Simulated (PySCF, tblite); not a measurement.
# C3H9O2+, a complex of two parts: infrared bands, NMR shifts, interaction energy, spin-spin couplings, core binding energies and electronic excitations, part 3 of 4

tblite 0.8.0 and PySCF 2.14.0. Atoms count from 0, parts from 1. The steps go on from the part before.

### 7 Core-electron binding energies: SCAN, X2C

Job settings and geometry (Å):

```
{"job": {"kind": "xps", "holes": 3}, "charge": 1, "multiplicity": 1, "parts": [{"atoms": "0-6", "charge": 1, "multiplicity": 1}, {"atoms": "7-13", "charge": 0, "multiplicity": 1}]}
C     -0.171688    -0.118064    -0.203802
O      0.931100    -0.066313     0.725692
H      0.135993    -0.747179    -1.035408
H     -1.063520    -0.531147     0.266433
H     -0.377099     0.884577    -0.573590
H      0.696654     0.532558     1.452486
H      1.224131    -1.220653     1.155627
C      2.847723    -2.503099     2.031024
C      2.404584    -3.094793     0.771431
O      1.507747    -2.328816     1.573965
H      3.465608    -1.614536     2.024231
H      2.933127    -3.127322     2.911154
H      2.166357    -4.149928     0.733308
H      2.695700    -2.645439    -0.169051
```

With the program's defaults for keys left out, this is: delta-SCF UKS SCAN, pcX-2 on the ionised atom, pcseg-1 elsewhere, spin-free X2C.

What it wrote:

```text
ground state, core basis on atom 0 (C), 146 functions
  cycle   1  E = -269.80606550  |g| = 4.63e-01
  cycle   2  E = -269.78200126  |g| = 5.88e-01
  cycle   3  E = -269.84216045  |g| = 1.18e-01
  cycle   4  E = -269.84487603  |g| = 2.79e-02
  cycle   5  E = -269.84502229  |g| = 1.21e-02
  cycle   6  E = -269.84504592  |g| = 5.07e-03
  cycle   7  E = -269.84505008  |g| = 6.53e-04
  cycle   8  E = -269.84505012  |g| = 1.40e-04
  E(ground) = -269.85694247 Eh
hole in C 1s of atom 0
  cycle   1  E = -258.37114637  |g| = 1.49e+00
  cycle   2  E = -255.77657504  |g| = 2.34e+00
  cycle   3  E = -258.49713777  |g| = 9.76e-01
  cycle   4  E = -258.83039806  |g| = 4.32e-01
  cycle   5  E = -258.89688167  |g| = 1.52e-01
  cycle   6  E = -258.90392516  |g| = 6.64e-02
  cycle   7  E = -258.90570358  |g| = 2.19e-02
  cycle   8  E = -258.90585807  |g| = 1.10e-02
  cycle   9  E = -258.90591396  |g| = 2.38e-03
  cycle  10  E = -258.90591977  |g| = 1.16e-03
  cycle  11  E = -258.90592164  |g| = 4.18e-04
  E(ion) = -258.91651858 Eh   <S^2> = 0.7720   hole on atom = 1.000   binding energy = 297.704 eV
ground state, core basis on atom 1 (O), 146 functions
  cycle   1  E = -269.87347182  |g| = 9.79e-02
  cycle   2  E = -269.87298496  |g| = 6.64e-02
  cycle   3  E = -269.87324365  |g| = 5.48e-02
  cycle   4  E = -269.87372668  |g| = 8.24e-03
  cycle   5  E = -269.87374113  |g| = 1.42e-03
  cycle   6  E = -269.87374201  |g| = 3.17e-04
  E(ground) = -269.88398436 Eh
hole in O 1s of atom 1
  cycle   1  E = -249.00911182  |g| = 2.22e+00
  cycle   2  E = -248.56885403  |g| = 2.20e+00
  cycle   3  E = -249.75301051  |g| = 4.50e-01
  cycle   4  E = -249.77614076  |g| = 3.16e-01
  cycle   5  E = -249.81199220  |g| = 6.54e-02
  cycle   6  E = -249.81344155  |g| = 1.75e-02
  cycle   7  E = -249.81358095  |g| = 4.93e-03
  cycle   8  E = -249.81359196  |g| = 1.02e-03
  cycle   9  E = -249.81359332  |g| = 4.17e-04
  E(ion) = -249.82309303 Eh   <S^2> = 0.7620   hole on atom = 1.000   binding energy = 545.885 eV
ground state, core basis on atom 9 (O), 146 functions
  cycle   1  E = -269.87443112  |g| = 1.27e-01
  cycle   2  E = -269.87049197  |g| = 1.75e-01
  cycle   3  E = -269.87557868  |g| = 4.17e-02
  cycle   4  E = -269.87581868  |g| = 1.78e-02
  cycle   5  E = -269.87587382  |g| = 1.84e-03
  cycle   6  E = -269.87587279  |g| = 3.06e-04
  E(ground) = -269.88575788 Eh
hole in O 1s of atom 9
  cycle   1  E = -249.00414012  |g| = 2.23e+00
  cycle   2  E = -248.24422977  |g| = 2.40e+00
  cycle   3  E = -249.72211999  |g| = 5.68e-01
  cycle   4  E = -249.78931754  |g| = 3.15e-01
  cycle   5  E = -249.82244935  |g| = 9.61e-02
  cycle   6  E = -249.82566474  |g| = 1.51e-02
  cycle   7  E = -249.82574517  |g| = 6.50e-03
  cycle   8  E = -249.82576560  |g| = 1.27e-03
  cycle   9  E = -249.82576766  |g| = 3.94e-04
  E(ion) = -249.83525839 Eh   <S^2> = 0.7651   hole on atom = 1.000   binding energy = 545.602 eV

== part 1 alone, relaxed ==
ground state, core basis on atom 0 (C), 84 functions
  cycle   1  E = -116.00836010  |g| = 2.92e-01
  cycle   2  E = -116.01290499  |g| = 2.60e-01
  cycle   3  E = -116.02350359  |g| = 9.00e-02
  cycle   4  E = -116.02497861  |g| = 1.25e-02
  cycle   5  E = -116.02500651  |g| = 5.94e-03
  cycle   6  E = -116.02501493  |g| = 5.28e-04
  cycle   7  E = -116.02501390  |g| = 7.61e-05
  E(ground) = -116.02754179 Eh
hole in C 1s of atom 0
  cycle   1  E = -104.48130492  |g| = 1.48e+00
  cycle   2  E = -103.94711450  |g| = 1.72e+00
  cycle   3  E = -104.93383035  |g| = 4.39e-01
  cycle   4  E = -104.98037868  |g| = 2.51e-01
  cycle   5  E = -105.00263345  |g| = 3.04e-02
  cycle   6  E = -105.00297994  |g| = 5.79e-03
  cycle   7  E = -105.00300873  |g| = 2.57e-03
  cycle   8  E = -105.00301650  |g| = 1.23e-03
  cycle   9  E = -105.00301873  |g| = 1.34e-04
  E(ion) = -105.00514644 Eh   <S^2> = 0.7696   hole on atom = 1.000   binding energy = 299.935 eV
ground state, core basis on atom 1 (O), 84 functions
  cycle   1  E = -116.05371766  |g| = 1.00e-01
  cycle   2  E = -116.05330215  |g| = 6.69e-02
  cycle   3  E = -116.05369575  |g| = 4.59e-02
  cycle   4  E = -116.05402861  |g| = 3.39e-03
  cycle   5  E = -116.05403080  |g| = 4.82e-04
  E(ground) = -116.05537085 Eh
hole in O 1s of atom 1
  cycle   1  E = -95.05620362  |g| = 2.21e+00
  cycle   2  E = -94.77771920  |g| = 2.08e+00
  cycle   3  E = -95.79964370  |g| = 3.37e-01
  cycle   4  E = -95.82698002  |g| = 3.47e-02
  cycle   5  E = -95.82738794  |g| = 1.19e-02
  cycle   6  E = -95.82744428  |g| = 2.78e-03
  cycle   7  E = -95.82744783  |g| = 1.56e-03
  cycle   8  E = -95.82744906  |g| = 2.86e-04
  E(ion) = -95.82898147 Eh   <S^2> = 0.7617   hole on atom = 1.000   binding energy = 550.388 eV

== part 2 alone, relaxed ==
ground state, core basis on atom 2 (O), 93 functions
  cycle   1  E = -153.75066398  |g| = 6.02e-01
  cycle   2  E = -153.55671537  |g| = 1.18e+00
  cycle   3  E = -153.81374447  |g| = 1.01e-01
  cycle   4  E = -153.81550314  |g| = 4.12e-02
  cycle   5  E = -153.81591354  |g| = 9.02e-03
  cycle   6  E = -153.81592740  |g| = 1.20e-03
  cycle   7  E = -153.81592662  |g| = 4.96e-05
  E(ground) = -153.82048780 Eh
hole in O 1s of atom 2
  cycle   1  E = -133.20327180  |g| = 2.22e+00
  cycle   2  E = -132.62610483  |g| = 2.29e+00
  cycle   3  E = -133.94577919  |g| = 4.81e-01
  cycle   4  E = -134.00647139  |g| = 1.33e-01
  cycle   5  E = -134.01259162  |g| = 4.05e-02
  cycle   6  E = -134.01330189  |g| = 8.89e-03
  cycle   7  E = -134.01333643  |g| = 1.69e-03
  cycle   8  E = -134.01333855  |g| = 4.22e-04
  E(ion) = -134.01798400 Eh   <S^2> = 0.7648   hole on atom = 1.000   binding energy = 538.854 eV
```

Wall time 53 s (1 thread of Intel Xeon Platinum 8259CL at 2.50GHz, shared host); peak memory 0.44 GiB.

The holes in one table. −ε is the ground-state orbital energy:

| hole | stands for | environment | ΔSCF (eV) | −ε (eV) | ⟨S²⟩ |
| --- | --- | --- | --- | --- | --- |
| C1s on C0 | C0 | carbon bonded to O, 3 H | 297.70 | 279.9 | 0.772 |
| O1s on O1 | O1 |  | 545.88 | 523.8 | 0.762 |
| O1s on O9 | O9 | oxygen bonded to 2 C | 545.60 | 523.9 | 0.765 |

What binding changes (parts relaxed alone, same level, their own basis):

| hole | alone (eV) | in the cluster | change (eV) |
| --- | --- | --- | --- |
| C1s on C0 | 299.93 | 297.70 | -2.23 |
| O1s on O1 | 550.39 | 545.88 | -4.50 |
| O1s on O9 | 538.85 | 545.60 | +6.75 |

### 8 TDDFT and polarisability: wB97X-D/def2-SVPD

Same as in step 7 but for these lines:

```diff
@@ -1,2 +1,2 @@
-{"job": {"kind": "xps", "holes": 3}, "charge": 1, "multiplicity": 1, "parts": [{"atoms": "0-6", "charge": 1, "multiplicity": 1}, {"atoms": "7-13", "charge": 0, "multiplicity": 1}]}
+{"job": {"kind": "uv", "xc": "wB97X-D", "basis": "def2-SVPD", "nstates": 6, "ntriplets": 2, "ip": false}, "charge": 1, "multiplicity": 1, "parts": [{"atoms": "0-6", "charge": 1, "multiplicity": 1}, {"atoms": "7-13", "charge": 0, "multiplicity": 1}]}
 C     -0.171688    -0.118064    -0.203802
```

Level: TDDFT wB97X-D/def2-SVPD, vertical, gas phase, core orbitals frozen in the response.

What it wrote:

```text
coarse grid: 11016 points
cycle   1  E = -269.4798101107  dE =  8.853e-01  |g| = 5.281e-01  |ddm| = 4.286e+00
cycle   2  E = -269.4993607685  dE = -1.955e-02  |g| = 4.783e-01  |ddm| = 9.999e-01
cycle   3  E = -269.5386631914  dE = -3.930e-02  |g| = 7.808e-02  |ddm| = 4.770e-01
cycle   4  E = -269.5397369088  dE = -1.074e-03  |g| = 2.143e-02  |ddm| = 1.121e-01
cycle   5  E = -269.5398200477  dE = -8.314e-05  |g| = 1.053e-02  |ddm| = 3.264e-02
cycle   6  E = -269.5398394141  dE = -1.937e-05  |g| = 2.193e-03  |ddm| = 1.151e-02
cycle   7  E = -269.5398403993  dE = -9.852e-07  |g| = 4.377e-04  |ddm| = 4.693e-03
final grid: 104392 points
cycle   8  E = -269.5926927740  dE = -1.002e-04  |g| = 3.516e-03  |ddm| = 1.089e-01
cycle   9  E = -269.5926960034  dE = -3.229e-06  |g| = 2.288e-03  |ddm| = 1.454e-02
cycle  10  E = -269.5926970451  dE = -1.042e-06  |g| = 7.039e-04  |ddm| = 3.418e-03
cycle  11  E = -269.5926971474  dE = -1.023e-07  |g| = 3.713e-04  |ddm| = 1.413e-03
cycle  12  E = -269.5926971753  dE = -2.791e-08  |g| = 4.934e-05  |ddm| = 3.979e-04
cycle  13  E = -269.5926971760  dE = -6.471e-10  |g| = 3.158e-05  |ddm| = 1.094e-04
converged SCF energy = -269.5926971760

Static polarisability (au): isotropic 44.456, principal 37.240 44.365 51.762

Singlet excitations
state   eV       nm        f      main configurations
  1   8.9134    139.1   0.00964   H->L 0.86
  2   9.5546    129.8   0.00275   H-1->L 0.62, H-1->L+3 0.11
  3  10.0178    123.8   0.04626   H-2->L 0.72
  4  10.0761    123.0   0.01290   H->L+4 0.25, H-1->L+4 0.20, H->L+1 0.15
  5  10.5263    117.8   0.00574   H->L+2 0.19, H->L+3 0.18, H-4->L 0.17
  6  10.7054    115.8   0.04934   H-1->L+2 0.36, H->L+1 0.32, H->L+2 0.10

Triplet excitations (Tamm-Dancoff, eV): 8.5122 9.0664

== part 1 alone, relaxed ==
coarse grid: 5272 points
cycle   1  E = -115.8576533603  dE =  4.168e-01  |g| = 3.147e-01  |ddm| = 2.613e+00
cycle   2  E = -115.8814702081  dE = -2.382e-02  |g| = 1.534e-01  |ddm| = 5.822e-01
cycle   3  E = -115.8854655897  dE = -3.995e-03  |g| = 5.422e-02  |ddm| = 2.409e-01
cycle   4  E = -115.8859780208  dE = -5.124e-04  |g| = 1.621e-02  |ddm| = 4.995e-02
cycle   5  E = -115.8860261376  dE = -4.812e-05  |g| = 3.406e-03  |ddm| = 1.584e-02
cycle   6  E = -115.8860287550  dE = -2.617e-06  |g| = 5.019e-04  |ddm| = 7.389e-03
final grid: 49280 points
cycle   7  E = -115.9063669693  dE = -4.342e-05  |g| = 2.830e-03  |ddm| = 5.303e-02
cycle   8  E = -115.9063682694  dE = -1.300e-06  |g| = 2.155e-03  |ddm| = 6.976e-03
cycle   9  E = -115.9063690903  dE = -8.209e-07  |g| = 4.584e-04  |ddm| = 1.861e-03
cycle  10  E = -115.9063691381  dE = -4.775e-08  |g| = 1.426e-04  |ddm| = 7.602e-04
cycle  11  E = -115.9063691438  dE = -5.676e-09  |g| = 2.652e-05  |ddm| = 1.838e-04
cycle  12  E = -115.9063691440  dE = -2.770e-10  |g| = 5.258e-06  |ddm| = 6.024e-05
converged SCF energy = -115.9063691440

Static polarisability (au): isotropic 16.860, principal 15.425 16.798 18.358

Singlet excitations
state   eV       nm        f      main configurations
  1   9.6442    128.6   0.00016   H->L 0.96
  2  10.5893    117.1   0.00525   H-1->L 0.94
  3  11.7807    105.2   0.00462   H->L+1 0.95
  4  11.9206    104.0   0.01812   H->L+2 0.72, H->L+3 0.11
  5  12.6710     97.8   0.11370   H-2->L 0.63, H->L+2 0.15, H->L+4 0.09
  6  12.7086     97.6   0.04036   H-1->L+2 0.83

Triplet excitations (Tamm-Dancoff, eV): 9.2109 10.2025

== part 2 alone, relaxed ==
coarse grid: 5744 points
cycle   1  E = -153.5436037299  dE =  5.305e-01  |g| = 5.478e-01  |ddm| = 3.024e+00
cycle   2  E = -153.5129619356  dE =  3.064e-02  |g| = 7.135e-01  |ddm| = 9.627e-01
cycle   3  E = -153.6047251738  dE = -9.176e-02  |g| = 3.155e-02  |ddm| = 5.087e-01
cycle   4  E = -153.6049110965  dE = -1.859e-04  |g| = 7.536e-03  |ddm| = 3.923e-02
cycle   5  E = -153.6049247886  dE = -1.369e-05  |g| = 2.914e-03  |ddm| = 1.309e-02
cycle   6  E = -153.6049269174  dE = -2.129e-06  |g| = 2.759e-04  |ddm| = 4.112e-03
final grid: 55112 points
cycle   7  E = -153.6334181177  dE = -4.022e-05  |g| = 1.909e-03  |ddm| = 5.659e-02
cycle   8  E = -153.6334190903  dE = -9.726e-07  |g| = 1.235e-03  |ddm| = 6.976e-03
cycle   9  E = -153.6334193513  dE = -2.610e-07  |g| = 5.471e-04  |ddm| = 1.685e-03
cycle  10  E = -153.6334194101  dE = -5.877e-08  |g| = 1.583e-04  |ddm| = 6.587e-04
cycle  11  E = -153.6334194156  dE = -5.525e-09  |g| = 2.362e-05  |ddm| = 1.635e-04
cycle  12  E = -153.6334194159  dE = -2.560e-10  |g| = 7.683e-06  |ddm| = 5.359e-05
converged SCF energy = -153.6334194159

Static polarisability (au): isotropic 27.352, principal 25.120 25.554 31.384

Singlet excitations
state   eV       nm        f      main configurations
  1   8.1322    152.5   0.02473   H->L 0.85, H->L+2 0.11
  2   8.5356    145.3   0.03048   H->L+2 0.83, H->L 0.12
  3   8.5415    145.2   0.00000   H->L+1 0.53, H->L+4 0.44
  4   9.0372    137.2   0.00405   H-1->L 0.77, H->L+3 0.20
  5   9.0585    136.9   0.00000   H->L+4 0.46, H->L+1 0.43
  6   9.1763    135.1   0.04791   H->L+3 0.78, H-1->L 0.20

Triplet excitations (Tamm-Dancoff, eV): 8.0471 8.1203
```

Run time: 36 s. Hardware: 1 thread of Intel Xeon Platinum 8259CL at 2.50GHz, shared host; peak memory 0.82 GiB.

Frontier orbitals and where they lie:

```
orbital      eV                       atoms
 HOMO−3  -18.02  C7 29 %, C8 25 %, H11 11 %
 HOMO−2  -17.36   O1 20 %, C0 18 %, O9 12 %
 HOMO−1  -16.75   O9 34 %, C8 21 %, C7 21 %
   HOMO  -16.37   O1 33 %, O9 21 %, C0 15 %
   LUMO   -2.55   O1 26 %, H5 18 %, C0 13 %
 LUMO+1   -1.35   O9 16 %, C8 15 %, O1 15 %
 LUMO+2   -1.29   O9 16 %, C7 16 %, C8 14 %
```

With each of the 6 states as a Gaussian band of 0.4 eV half-width at 1/e, the curve within the window shown has maxima at 139 nm (ε 400), 123 nm (ε 2,600), 117 nm (ε 2,400) L/(mol cm). Beyond the last state computed it falls off for lack of states. The curve at chosen wavelengths:

| nm | ε (L/mol/cm) |
| --- | --- |
| 113 | 1200 |
| 114 | 1657 |
| 116 | 2304 |
| 117 | 2403 |
| 119 | 2354 |
| 120 | 2361 |
| 122 | 2540 |
| 123 | 2608 |
| 125 | 2409 |
| 126 | 2123 |
| 127 | 1763 |
| 129 | 1037 |
| 130 | 754 |
| 132 | 410 |
| 133 | 336 |
| 135 | 315 |
| 136 | 339 |
| 137 | 367 |
| 139 | 401 |
| 140 | 394 |
| 142 | 334 |
| 143 | 288 |
| 145 | 188 |
| 146 | 143 |
| 148 | 74 |
| 149 | 50 |

Ground-state properties from the same run:

```
           property  computed
polarisability (Å³)      6.59
 HOMO–LUMO gap (eV)     13.82
      −ε(HOMO) (eV)     16.37
```

Against the parts alone, each relaxed by itself:

```
part  S1 alone (eV)      f  α alone (Å³)
   1           9.64  0.000          2.50
   2           8.13  0.025          4.05
```

### 9 Interaction energy: revPBE-D3(BJ)/def2-TZVP

Same as in step 8 but for these lines:

```diff
@@ -1,2 +1,2 @@
-{"job": {"kind": "uv", "xc": "wB97X-D", "basis": "def2-SVPD", "nstates": 6, "ntriplets": 2, "ip": false}, "charge": 1, "multiplicity": 1, "parts": [{"atoms": "0-6", "charge": 1, "multiplicity": 1}, {"atoms": "7-13", "charge": 0, "multiplicity": 1}]}
+{"job": {"kind": "inter", "xc": "revPBE", "basis": "def2-TZVP", "disp": "d3bj"}, "charge": 1, "multiplicity": 1, "parts": [{"atoms": "0-6", "charge": 1, "multiplicity": 1}, {"atoms": "7-13", "charge": 0, "multiplicity": 1}]}
 C     -0.171688    -0.118064    -0.203802
```

Method: revPBE-D3(BJ)/def2-TZVP interaction energy, counterpoise and uncorrected, gas phase.

What it wrote:

```text
part 1, own basis, geometry of the cluster
coarse grid: 5272 points
cycle   1  E = -115.9597079271  dE =  3.188e-01  |g| = 4.027e-01  |ddm| = 1.566e+00
cycle   2  E = -115.9016577103  dE =  5.805e-02  |g| = 6.904e-01  |ddm| = 5.645e-01
cycle   3  E = -115.9922215897  dE = -9.056e-02  |g| = 1.279e-01  |ddm| = 3.734e-01
cycle   4  E = -115.9953812700  dE = -3.160e-03  |g| = 2.702e-02  |ddm| = 6.933e-02
cycle   5  E = -115.9955418409  dE = -1.606e-04  |g| = 9.422e-03  |ddm| = 1.935e-02
cycle   6  E = -115.9955615099  dE = -1.967e-05  |g| = 1.104e-03  |ddm| = 5.113e-03
cycle   7  E = -115.9955617934  dE = -2.835e-07  |g| = 2.386e-04  |ddm| = 8.378e-04
final grid: 49280 points
cycle   8  E = -115.9934321146  dE = -2.939e-05  |g| = 1.542e-02  |ddm| = 2.802e-02
cycle   9  E = -115.9933076016  dE =  1.245e-04  |g| = 3.081e-02  |ddm| = 1.855e-02
cycle  10  E = -115.9934737560  dE = -1.662e-04  |g| = 2.682e-03  |ddm| = 1.258e-02
cycle  11  E = -115.9934752730  dE = -1.517e-06  |g| = 4.105e-04  |ddm| = 1.591e-03
cycle  12  E = -115.9934753147  dE = -4.169e-08  |g| = 5.519e-05  |ddm| = 2.899e-04
cycle  13  E = -115.9934753156  dE = -8.575e-10  |g| = 1.199e-05  |ddm| = 5.113e-05
converged SCF energy = -115.9934753156

part 2, own basis, geometry of the cluster
coarse grid: 5744 points
cycle   1  E = -153.7468648324  dE =  3.287e-01  |g| = 5.771e-01  |ddm| = 1.868e+00
cycle   2  E = -153.4478333604  dE =  2.990e-01  |g| = 1.355e+00  |ddm| = 1.933e+00
cycle   3  E = -153.8098909948  dE = -3.621e-01  |g| = 1.372e-01  |ddm| = 1.554e+00
cycle   4  E = -153.8133621551  dE = -3.471e-03  |g| = 6.183e-02  |ddm| = 1.160e-01
cycle   5  E = -153.8142036412  dE = -8.415e-04  |g| = 1.029e-02  |ddm| = 4.843e-02
cycle   6  E = -153.8142247284  dE = -2.109e-05  |g| = 7.360e-04  |ddm| = 6.772e-03
cycle   7  E = -153.8142248499  dE = -1.216e-07  |g| = 7.982e-05  |ddm| = 6.784e-04
final grid: 55112 points
cycle   8  E = -153.8077550112  dE = -2.728e-05  |g| = 1.704e-02  |ddm| = 4.711e-02
cycle   9  E = -153.8075385529  dE =  2.165e-04  |g| = 3.844e-02  |ddm| = 2.533e-02
cycle  10  E = -153.8078032026  dE = -2.646e-04  |g| = 3.324e-03  |ddm| = 2.024e-02
cycle  11  E = -153.8078056343  dE = -2.432e-06  |g| = 5.623e-04  |ddm| = 3.163e-03
cycle  12  E = -153.8078057056  dE = -7.135e-08  |g| = 5.564e-05  |ddm| = 4.089e-04
cycle  13  E = -153.8078057064  dE = -7.134e-10  |g| = 1.020e-05  |ddm| = 5.540e-05
converged SCF energy = -153.8078057064

part 1, own basis, relaxed alone
coarse grid: 5272 points
cycle   1  E = -116.0103310027  dE =  3.697e-01  |g| = 3.771e-01  |ddm| = 1.576e+00
cycle   2  E = -115.9959038213  dE =  1.443e-02  |g| = 4.883e-01  |ddm| = 4.041e-01
cycle   3  E = -116.0338438339  dE = -3.794e-02  |g| = 1.051e-01  |ddm| = 2.428e-01
cycle   4  E = -116.0359684431  dE = -2.125e-03  |g| = 1.678e-02  |ddm| = 5.458e-02
cycle   5  E = -116.0360241584  dE = -5.572e-05  |g| = 7.234e-03  |ddm| = 1.245e-02
cycle   6  E = -116.0360359995  dE = -1.184e-05  |g| = 5.578e-04  |ddm| = 3.878e-03
cycle   7  E = -116.0360360741  dE = -7.456e-08  |g| = 9.493e-05  |ddm| = 4.458e-04
final grid: 49280 points
cycle   8  E = -116.0302730560  dE = -5.507e-05  |g| = 1.085e-02  |ddm| = 2.923e-02
cycle   9  E = -116.0302380917  dE =  3.496e-05  |g| = 1.734e-02  |ddm| = 1.239e-02
cycle  10  E = -116.0302955934  dE = -5.750e-05  |g| = 1.803e-03  |ddm| = 7.669e-03
cycle  11  E = -116.0302961464  dE = -5.530e-07  |g| = 4.249e-04  |ddm| = 9.876e-04
cycle  12  E = -116.0302961833  dE = -3.693e-08  |g| = 4.268e-05  |ddm| = 2.255e-04
cycle  13  E = -116.0302961836  dE = -3.236e-10  |g| = 3.655e-06  |ddm| = 2.535e-05
converged SCF energy = -116.0302961836

part 2, own basis, relaxed alone
coarse grid: 5744 points
cycle   1  E = -153.7461109562  dE =  3.868e-01  |g| = 5.729e-01  |ddm| = 1.882e+00
cycle   2  E = -153.4845919211  dE =  2.615e-01  |g| = 1.288e+00  |ddm| = 1.888e+00
cycle   3  E = -153.8085327254  dE = -3.239e-01  |g| = 1.266e-01  |ddm| = 1.507e+00
cycle   4  E = -153.8113937967  dE = -2.861e-03  |g| = 5.843e-02  |ddm| = 1.053e-01
cycle   5  E = -153.8121391089  dE = -7.453e-04  |g| = 9.678e-03  |ddm| = 4.541e-02
cycle   6  E = -153.8121577522  dE = -1.864e-05  |g| = 6.247e-04  |ddm| = 6.457e-03
cycle   7  E = -153.8121578398  dE = -8.759e-08  |g| = 7.033e-05  |ddm| = 5.952e-04
final grid: 55112 points
cycle   8  E = -153.8060282897  dE = -2.814e-05  |g| = 1.592e-02  |ddm| = 4.859e-02
cycle   9  E = -153.8058699131  dE =  1.584e-04  |g| = 3.366e-02  |ddm| = 2.245e-02
cycle  10  E = -153.8060696870  dE = -1.998e-04  |g| = 3.132e-03  |ddm| = 1.770e-02
cycle  11  E = -153.8060718196  dE = -2.133e-06  |g| = 5.193e-04  |ddm| = 2.980e-03
cycle  12  E = -153.8060718806  dE = -6.102e-08  |g| = 5.967e-05  |ddm| = 3.881e-04
cycle  13  E = -153.8060718815  dE = -8.064e-10  |g| = 1.873e-05  |ddm| = 6.074e-05
converged SCF energy = -153.8060718815

cluster
final grid: 104392 points
cycle   1  E = -269.8700135300  dE = -1.022e-01  |g| = 2.553e-01  |ddm| = 1.079e+00
cycle   2  E = -269.8527651196  dE =  1.725e-02  |g| = 4.086e-01  |ddm| = 5.435e-01
cycle   3  E = -269.8865046404  dE = -3.374e-02  |g| = 1.103e-01  |ddm| = 2.664e-01
cycle   4  E = -269.8884718148  dE = -1.967e-03  |g| = 2.345e-02  |ddm| = 6.768e-02
cycle   5  E = -269.8885570132  dE = -8.520e-05  |g| = 1.049e-02  |ddm| = 1.732e-02
cycle   6  E = -269.8885754798  dE = -1.847e-05  |g| = 2.434e-03  |ddm| = 6.113e-03
cycle   7  E = -269.8885765934  dE = -1.114e-06  |g| = 6.463e-04  |ddm| = 1.716e-03
cycle   8  E = -269.8885766911  dE = -9.767e-08  |g| = 1.043e-04  |ddm| = 4.559e-04
cycle   9  E = -269.8885766934  dE = -2.311e-09  |g| = 2.456e-05  |ddm| = 8.487e-05
cycle  10  E = -269.8885766935  dE = -1.246e-10  |g| = 8.842e-06  |ddm| = 1.884e-05
converged SCF energy = -269.8885766935

part 1 in the basis of the cluster
final grid: 104392 points
cycle   1  E = -115.9938063312  dE = -3.345e-04  |g| = 1.473e-03  |ddm| = 1.579e-01
cycle   2  E = -115.9938055954  dE =  7.357e-07  |g| = 2.514e-03  |ddm| = 2.620e-03
cycle   3  E = -115.9938067501  dE = -1.155e-06  |g| = 4.074e-04  |ddm| = 1.244e-03
cycle   4  E = -115.9938067757  dE = -2.563e-08  |g| = 1.067e-04  |ddm| = 2.377e-04
cycle   5  E = -115.9938067782  dE = -2.517e-09  |g| = 3.809e-05  |ddm| = 8.517e-05
cycle   6  E = -115.9938067786  dE = -3.286e-10  |g| = 4.909e-06  |ddm| = 2.235e-05
converged SCF energy = -115.9938067786

part 2 in the basis of the cluster
final grid: 104392 points
cycle   1  E = -153.8085164351  dE = -7.128e-04  |g| = 5.524e-03  |ddm| = 3.342e-01
cycle   2  E = -153.8084926641  dE =  2.377e-05  |g| = 1.286e-02  |ddm| = 1.305e-02
cycle   3  E = -153.8085224396  dE = -2.978e-05  |g| = 9.471e-04  |ddm| = 8.330e-03
cycle   4  E = -153.8085226274  dE = -1.878e-07  |g| = 3.498e-04  |ddm| = 8.843e-04
cycle   5  E = -153.8085226543  dE = -2.694e-08  |g| = 4.321e-05  |ddm| = 2.480e-04
cycle   6  E = -153.8085226548  dE = -4.784e-10  |g| = 8.744e-06  |ddm| = 5.339e-05
converged SCF energy = -153.8085226548

Interaction energy (kcal/mol)
  counterpoise      -56.995
  uncorrected       -57.656
  dispersion part    -2.874
  deformation        21.872
  binding           -35.122

Decomposition of the uncorrected value (kcal/mol)
  electrostatic     -40.477
  Pauli              61.460
  orbital           -75.765
  dispersion         -2.874

Charge of each part in the cluster: 0.771 0.229
```

Wall time 60 s (1 thread of Intel Xeon Platinum 8259CL at 2.50GHz, shared host); peak memory 0.58 GiB.

In short: -56.99 kcal/mol with counterpoise, basis-set superposition error 0.66.

At this geometry H6 is shared between O1 (1.27 Å) and O9 (1.22 Å): a shared proton, so the energy depends on which part it is counted to.

[end of part 3 of 4]
